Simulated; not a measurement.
Reaction: CH3NO (SMILES NC=O) → CH2NO (SMILES [NH]C=O, doublet) + H (doublet) (the H-N bond breaks)
Each species at its own B3LYP-D3(BJ)/def2-TZVP minimum, one conformer.

Total energies in hartree. Radicals and triplets start from unrestricted determinants; spin-orbit coupling is neglected. Cores are frozen in correlated methods. No relativity. For partners of very few electrons the exact lower level stands in for a higher one.

| species | HF/cc-pVTZ | CCSD(T)/cc-pVTZ | HF/cc-pVQZ | CCSD(T)/cc-pVQZ | CCSD(T)/cc-pVDZ | CCSDT(Q)/cc-pVDZ |
|---|---|---|---|---|---|---|
| 1: CH3NO (SMILES NC=O) | -169.00155 | -169.64159 | -169.01492 | -169.69553 | -169.46438 | -169.46646 |
| 2: CH2NO (SMILES [NH]C=O, doublet) | -168.35381 | -168.94918 | -168.36661 | -169.00023 | -168.78260 | -168.78487 |
| 3: H (doublet) | -0.49981 | -0.49981 | -0.49995 | -0.49995 | -0.49928 | -0.49928 |

Work out the bond dissociation energy (enthalpy at 298 K, B3LYP-D3(BJ) rigid-rotor harmonic-oscillator terms) in kcal/mol: take Hartree-Fock from cc-pVQZ, extrapolate the CCSD(T) correlation energy as X^-3 (X = 3, 4), and add CCSDT(Q) - CCSD(T) in cc-pVDZ. The further terms named in the bracket sum to -0.01333 hartree. 1 hartree = 627.51 kcal/mol.


Species 1: correlation (64·(-0.68061) - 27·(-0.64004))/37 = -0.71022; step -0.00208; E1 = -169.01492 + (-0.71022) + (-0.00208) = -169.72722
Species 2: correlation (64·(-0.63362) - 27·(-0.59537))/37 = -0.66153; step -0.00227; E2 = -168.36661 + (-0.66153) + (-0.00227) = -169.03041
Species 3: correlation (64·(0.00000) - 27·(0.00000))/37 = 0.00000; step +0.00000; E3 = -0.49995 + (0.00000) + (+0.00000) = -0.49995
-1·E1 +1·E2 +1·E3 -0.01333 = 0.18353 hartree = 115.2 kcal/mol.
